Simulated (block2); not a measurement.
# SiO2 (silicon dioxide molecule) at DMRG/STO-6G, part 2 of 2

block2 0.5.4. The steps go on from the part before.

## 3. The distorted shape: a single-point energy at DMRG/STO-6G

block2_dmrg.py reads:

```python
import numpy as np
from pyscf import cc, dft, gto, mcscf, mp, scf
from pyblock2._pyscf.ao2mo import integrals as itg
from pyblock2.driver.core import DMRGDriver, SymmetryTypes

geom = """
O      0.907039     1.598457     0.674378
Si    -0.000010     0.000000     0.000000
O     -0.697730    -1.229610    -0.518760
"""
mol = gto.M(
    atom=geom,
    basis="sto-6g",
    charge=0,
    verbose=3,
)
print("basis functions = %d" % (mol.nao))
mf = scf.RHF(mol)
mf.conv_tol = 1e-10
mf.max_cycle = 200
mf.kernel()
if not mf.converged:
    mf = mf.newton().run(mf.mo_coeff, mf.mo_occ)
print("E(HF) = %.10f" % (mf.e_tot))
# single-reference ladder for comparison
ref = mf
pt = mp.MP2(ref, frozen=7).run()
mycc = cc.CCSD(ref, frozen=7)
mycc.max_cycle = 150
mycc.kernel()
print("MP2 total energy = %.10f" % (pt.e_tot))
if mycc.converged:
    print(f"CCSD total energy = {mycc.e_tot:.10f}")
    print(f"E(CCSD(T)) = {mycc.e_tot + mycc.ccsd_t():.10f}")
    print("T1 diagnostic = %.4f" % (mycc.get_t1_diagnostic()))
# a few density functionals on the same geometry and basis
ks = dft.RKS(mol, xc="tpssh").set(conv_tol=1e-9, verbose=3).run()
if ks.converged:
    print("E(TPSSh) = %.8f" % (ks.e_tot))
ks = dft.RKS(mol, xc="lda,vwn5").set(conv_tol=1e-9, verbose=3).run()
if ks.converged:
    print(f"E(SVWN5) = {ks.e_tot:.8f}")
ks = dft.RKS(mol, xc="r2scan").set(conv_tol=1e-9, verbose=3).run()
if ks.converged:
    print("E(r2SCAN) = %.8f" % (ks.e_tot))
ks = dft.RKS(mol, xc="m062x").set(conv_tol=1e-9, verbose=3).run()
if ks.converged:
    print(f"E(M06-2X) = {ks.e_tot:.8f}")
ncas, n_elec, spin, ecore, h1e, g2e, orb_sym = itg.get_rhf_integrals(mf, ncore=7, ncas=12, pg_symm=False, g2e_symm=1)
driver = DMRGDriver(scratch="./tmp", symm_type=SymmetryTypes.SU2, stack_mem=1500 << 20, n_threads=1)
# orbital ordering
idx = driver.orbital_reordering(h1e, g2e, method="fiedler")
print("orbital order:", idx.tolist())
h1e = h1e[np.ix_(idx, idx)]
g2e = g2e[np.ix_(idx, idx, idx, idx)]
orb_sym = np.array(orb_sym)[idx]
driver.initialize_system(n_sites=ncas, n_elec=n_elec, spin=spin, orb_sym=orb_sym)
mpo = driver.get_qc_mpo(h1e=h1e, g2e=g2e, ecore=ecore, iprint=0)
occs = np.array([1.9] * 8 + [0.1] * 4)[idx]
ket = driver.get_random_mps(tag="GS", bond_dim=75, nroots=1, occs=occs)
bond_dims = [75] * 2 + [100] * 2
noises = [0.0001] * 2 + [1e-05] * 2 + [0]
thrds = [1e-08] * 4
e = driver.dmrg(mpo, ket, n_sweeps=10, tol=1e-07, bond_dims=bond_dims, noises=noises, thrds=thrds, iprint=1)
ms, dws, es = driver.get_dmrg_results()
print("DW = %.3e" % (dws[-1]))
print(f"E(final) = {e:.10f}")
dm1 = driver.get_1pdm(ket)
print("NOONs =", np.round(np.linalg.eigvalsh(dm1)[::-1], 5).tolist())
c_act = mf.mo_coeff[:, 7:19][:, idx]
dm_ao = c_act @ dm1 @ c_act.T + 2 * mf.mo_coeff[:, :7] @ mf.mo_coeff[:, :7].T
print("dipole / D =", np.round(scf.hf.dip_moment(mol, dm_ao, verbose=0), 4).tolist())
print("max block entropy = %.4f" % (max(driver.get_bipartite_entanglement(ket))))
# FCI check
ci = mcscf.CASCI(mf, 12, (8, 8))
ci.fix_spin_(ss=0)
ci.fcisolver.conv_tol = 1e-10
ci.fcisolver.max_cycle = 200
ci.kernel()
print(f"FCI energy = {ci.e_tot:.10f}")
```

Run with:

```sh
python block2_dmrg.py
```

Output:

```text
basis functions = 19
converged SCF energy = -436.806293728764
E(HF) = -436.8062937288
E(RMP2) = -436.973668650687  E_corr = -0.167374921923835
E(SCS-RMP2) = -436.968843757519  E_corr = -0.162550028755631
E(CCSD) = -436.9895522518431  E_corr = -0.1832585230796091
MP2 total energy = -436.9736686507
CCSD total energy = -436.9895522518
CCSD(T) correction = -0.0248832837629814
E(CCSD(T)) = -437.0144355356
T1 diagnostic = 0.0583
converged SCF energy = -438.111047014227
E(TPSSh) = -438.11104701
converged SCF energy = -435.798784142282
E(SVWN5) = -435.79878414
converged SCF energy = -438.018222602294
E(r2SCAN) = -438.01822260
converged SCF energy = -437.955797647458
E(M06-2X) = -437.95579765
orbital order: [8, 3, 7, 11, 10, 5, 1, 2, 0, 6, 4, 9]

Sweep =    0 | Direction =  forward | Bond dimension =   75 | Noise =  1.00e-04 | Dav threshold =  1.00e-08
Time elapsed =      0.487 | E =    -436.9938177929 | DW = 2.09047e-07

Sweep =    1 | Direction = backward | Bond dimension =   75 | Noise =  1.00e-04 | Dav threshold =  1.00e-08
Time elapsed =      1.768 | E =    -437.0157035521 | DE = -2.19e-02 | DW = 3.05380e-06

Sweep =    2 | Direction =  forward | Bond dimension =  100 | Noise =  1.00e-05 | Dav threshold =  1.00e-08
Time elapsed =      3.499 | E =    -437.0183716595 | DE = -2.67e-03 | DW = 3.35618e-06

Sweep =    3 | Direction = backward | Bond dimension =  100 | Noise =  1.00e-05 | Dav threshold =  1.00e-08
Time elapsed =      5.022 | E =    -437.0184506807 | DE = -7.90e-05 | DW = 4.93666e-06

Sweep =    4 | Direction =  forward | Bond dimension =  100 | Noise =  0.00e+00 | Dav threshold =  1.00e-08
Time elapsed =      6.416 | E =    -437.0184683705 | DE = -1.77e-05 | DW = 4.45652e-06

Sweep =    5 | Direction = backward | Bond dimension =  100 | Noise =  0.00e+00 | Dav threshold =  1.00e-08
Time elapsed =      7.656 | E =    -437.0184872509 | DE = -1.89e-05 | DW = 5.31679e-06

Sweep =    6 | Direction =  forward | Bond dimension =  100 | Noise =  0.00e+00 | Dav threshold =  1.00e-08
Time elapsed =      8.962 | E =    -437.0184876191 | DE = -3.68e-07 | DW = 5.31232e-06

Sweep =    7 | Direction = backward | Bond dimension =  100 | Noise =  0.00e+00 | Dav threshold =  1.00e-08
Time elapsed =     10.172 | E =    -437.0184890926 | DE = -1.47e-06 | DW = 5.35951e-06

Sweep =    8 | Direction =  forward | Bond dimension =  100 | Noise =  0.00e+00 | Dav threshold =  1.00e-08
Time elapsed =     11.438 | E =    -437.0184891208 | DE = -2.82e-08 | DW = 5.35542e-06

DW = 5.355e-06
E(final) = -437.0184891208
NOONs = [1.99667, 1.99507, 1.95733, 1.93312, 1.93309, 1.90735, 1.90732, 1.86303, 0.17138, 0.15495, 0.15493, 0.02575]
dipole / D = [-0.2324, -0.4095, -0.1728]
max block entropy = 0.9952
CASCI E = -437.018511391666  E(CI) = -55.0195165976286  S^2 = 0.0000000
FCI energy = -437.0185113917
```

Wall time 29 s (1 thread of Arm Neoverse V2, shared host); peak memory 0.3 GiB.

## 4. Outcome

What follows sums up all 2 parts.

At DMRG/STO-6G, 7 core orbitals frozen:

| quantity | value |
| --- | --- |
| run 1, DMRG/STO-6G: total energy | -437.06870 Eh |
| run 1, DMRG/STO-6G: dipole moment (of the density that the program reports) | 0.00 D |
| run 1, DMRG/STO-6G: T1 diagnostic of the CCSD step | 0.039 |
| distorted shape: total energy | -437.01849 Eh |
| distorted shape: dipole moment (of the density that the program reports) | 0.50 D |
| distorted shape: T1 diagnostic of the CCSD step | 0.058 |
| energy change with the O1–Si2 bond stretched from 1.506 to 1.958 Å | 1.366 eV |

**Reading.** With the O1–Si2 bond stretched from 1.506 to 1.958 Å the energy rises by 1.37 eV (132 kJ/mol). The first shape isn't relaxed at this level, so the change isn't measured from a minimum. The minimal basis adds a large error of its own. The T1 diagnostic (run 1, DMRG/STO-6G) of 0.039 is above the customary mark for such species, so a single reference may not serve. The T1 diagnostic (distorted shape) of 0.058 is above the customary mark for such species, so a single reference may not serve.
